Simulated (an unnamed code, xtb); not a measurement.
Stretching the P1–H2 bond in PH3 (SMILES P) (multiplicity 1 held, fragments rigid). Energies count from the point at 1.419 Å.
Geometry at that point (charge 0, multiplicity 1):
```json
[
 {"atom": "P", "x (Å)": "-0.0010", "y (Å)": "0.0001", "z (Å)": "0.1282"},
 {"atom": "H", "x (Å)": "-0.4809", "y (Å)": "1.0879", "z (Å)": "-0.6459"},
 {"atom": "H", "x (Å)": "1.1907", "y (Å)": "-0.1237", "z (Å)": "-0.6315"},
 {"atom": "H", "x (Å)": "-0.6944", "y (Å)": "-0.9657", "z (Å)": "-0.6460"}
]
```

```tsv
level	energy at R = 4.540 Å (kJ/mol)	minus FCI/6-31G	cost
GFN2-xTB	405.7	123.4	-
R-HF/6-31G	694.1	411.8	-
U-HF/6-31G	226.6	-55.7	-
R-MP2/6-31G	383.3	101.0	-
U-MP2/6-31G	270.7	-11.7	-
R-SCS-MP2/6-31G	328.7	46.3	-
U-SCS-MP2/6-31G	276.4	-6.0	-
R-CCSD/6-31G	292.1	9.7	-
U-CCSD/6-31G	281.8	-0.6	-
R-CCSD(T)/6-31G	269.1	-13.3	-
U-CCSD(T)/6-31G	282.4	0.1	-
R-CCSDT/6-31G	282.1	-0.3	-
R-CCSDT(Q)/6-31G	282.1	-0.2	-
CASSCF(2,2)/6-31G	275.7	-6.6	-
SC-NEVPT2 on CASSCF(2,2)/6-31G	280.4	-1.9	×1
FIC-NEVPT4(SD) on CASSCF(2,2)/6-31G	280.6	-1.7	×1
FIC-MRCISD on CASSCF(2,2)/6-31G	281.9	-0.5	-
FIC-MRCISD+Q on CASSCF(2,2)/6-31G	281.9	-0.5	×2
FCI/6-31G	282.4	0.0	-
```

At this length R-CCSD ends too high (292.1 kJ/mol) and R-CCSD(T) too low (269.1) against full CI (282.4): this is a failure of these methods on a closed-shell reference as the bond breaks, not the bond's true energy. Full CI is exact for the correlated electrons in its own basis alone.

The rows run from 226.6 (U-HF/6-31G) to 694.1 kJ/mol (R-HF/6-31G).

Restricted levels (R-, RO-) in cc, def2 and unpolarised 6-31G sets keep to the state of the molecule at rest. U- levels take the lowest unrestricted solution at each point, which mixes spins at long bonds. Active spaces are followed from a long bond inwards. Full CI gives the lowest state of the spin. Curves can end on different states.

Frozen-core correlation.

Doubts at one or more of the structures used: a restricted determinant that unrestricted orbitals would lower (R-HF/6-31G, R-MP2/6-31G, R-SCS-MP2/6-31G, R-CCSD/6-31G, R-CCSD(T)/6-31G, R-CCSDT/6-31G, R-CCSDT(Q)/6-31G); a spin-contaminated determinant (U-HF/6-31G, U-MP2/6-31G, U-SCS-MP2/6-31G, U-CCSD/6-31G, U-CCSD(T)/6-31G); other coupled-cluster roots lie near (R-CCSD/6-31G, R-CCSD(T)/6-31G, R-CCSDT/6-31G, R-CCSDT(Q)/6-31G); T1 above 0.05 (R-CCSD/6-31G, R-CCSD(T)/6-31G, R-CCSDT/6-31G, R-CCSDT(Q)/6-31G).

Codes used: unnamed code (Gaussian basis) for Hartree–Fock, density functionals and correlated methods; xtb for the GFN methods.  The GFN methods have no spin term and hold the electronic entropy of 300 K.

Costs are rough ratios of core time to SC-NEVPT2 on CASSCF(2,2)/6-31G (about 0.7 s over the structures, on one shared machine); a dash marks a level with no comparable run of its own.

The unnamed code is an electronic-structure program.
